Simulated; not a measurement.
Job for the program: R-PBE/def2-TZVPPD on C3H6 (SMILES C=CC) with ghost functions, monomers drawn apart or pushed together. Files ending in .json are basis or fitting sets from the Basis Set Exchange.

Input:
```yaml
crystal:
  periodic: [false, false, false]
  atoms:
    - {symbol: C, position_ang: [0.11623746, -1.04812858, 3.97737150]}
    - {symbol: C, position_ang: [-0.52858046, 0.07917642, 3.69945088]}
    - {symbol: C, position_ang: [0.11624484, 1.39389363, 3.39996175]}
    - {symbol: H, position_ang: [1.19948015, -1.08518482, 4.01932097]}
    - {symbol: H, position_ang: [-0.41263878, -1.97058966, 4.18057265]}
    - {symbol: H, position_ang: [-1.61509165, 0.06557128, 3.66940168]}
    - {symbol: H, position_ang: [-0.23230258, 2.16599332, 4.09152393]}
    - {symbol: H, position_ang: [1.20303727, 1.33155400, 3.47440161]}
    - {symbol: H, position_ang: [-0.14421104, 1.72302337, 2.39056570]}
basis:
  gaussian:
    orbitals: def2-TZVPPD.json
    ghost_atoms:
      - {symbol: N, position_ang: [-0.21105797, -0.20862367, 0.53718832]}
      - {symbol: H, position_ang: [-0.71184606, -0.85499415, -0.06195207]}
      - {symbol: H, position_ang: [0.73846623, -0.14825967, 0.18706968]}
      - {symbol: H, position_ang: [-0.16549372, -0.62345653, 1.46245548]}
hamiltonian:
  xc: {name: PBE}
scf: {lower_state_search: off}
```

Task: Predict the final total energy.

Result: -117.7789 hartree.
